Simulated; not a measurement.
The input, for the program:

```yaml
crystal:
  periodic: [false, false, false]
  atoms:
    - {symbol: Ge, position_ang: [0.000000, 0.000000, 0.000000]}
    - {symbol: Be, position_ang: [0.000000, 0.000000, 2.420000]}
basis:
  gaussian: {orbitals: cc-pVDZ}
correlation: {method: sc_nevpt2, electrons: outside_noble_gas, active_space: {window: {electrons: 4, orbitals: 4}}}
scf: {lower_state_search: full}
magnetization: {spin_polarized: true, initial_magnetization: 2}
```

```sh
$ dft run in.yaml --threads 1 --pin off --events-out ev --progress --plain --max-ram 2393MiB
```

(1) How does this run end?

## Answers

(1) Refused. The input was made wrong on purpose (active space on unrestricted orbitals), so the run isn't a sound calculation of what was asked.
```
Error: invalid value for `correlation.active_space`: it starts from restricted Hartree–Fock orbitals; set hamiltonian.xc: hf without magnetization.spin_polarized
```

Timing: the run behind this (2 atoms in its input) lasted 0.03 s of wall time on one thread of Arm Neoverse V1. The host was shared, and the program was a development build.
